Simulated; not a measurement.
Relaxation path of CH3(NH2) (start shape: square pyramidal with the centre at the apex). Level of theory: PBE/def2-TZVP, restricted.

```xyz
7

C     -0.5651     0.0000     0.5161
N      0.7370     0.0000    -0.0911
H      1.5936     0.0000     0.4441
H      0.8776     0.0000    -1.0913
H     -0.5651     0.9478     0.0741
H     -1.5129     0.0000     0.0741
H     -0.5651    -0.9478     0.0741
```
Charge 0, spin multiplicity 1.

Energy above the end point at the optimiser's evaluations (trial steps that it rejected included):

```
evaluation  kcal/mol
----------  --------
1             157.35
2             124.10
3              94.82
4              68.05
5              32.28
6               4.43
7               0.35
8               0.01
9               0.01
10              0.00
11              0.00
```

Distances along the way (Å):

```json
[
 {"evaluation": "1", "C1–H5": "1.05", "C1–H7": "1.05", "C1–H6": "1.05"},
 {"evaluation": "3", "C1–H5": "1.16", "C1–H7": "1.16", "C1–H6": "1.22"},
 {"evaluation": "5", "C1–H5": "1.22", "C1–H7": "1.22", "C1–H6": "1.17"},
 {"evaluation": "7", "C1–H5": "1.11", "C1–H7": "1.11", "C1–H6": "1.11"},
 {"evaluation": "9", "C1–H5": "1.11", "C1–H7": "1.11", "C1–H6": "1.10"},
 {"evaluation": "11", "C1–H5": "1.11", "C1–H7": "1.11", "C1–H6": "1.10"}
]
```

Outcome: the intended bonds are there, in a shape that is tetrahedral; first-order saddle, 660i cm⁻¹ (Cs). The symmetry of the start probably held the run here. Following the imaginary mode down leads 4.75 kcal/mol lower, to a minimum (same bonds, tetrahedral; Cs).
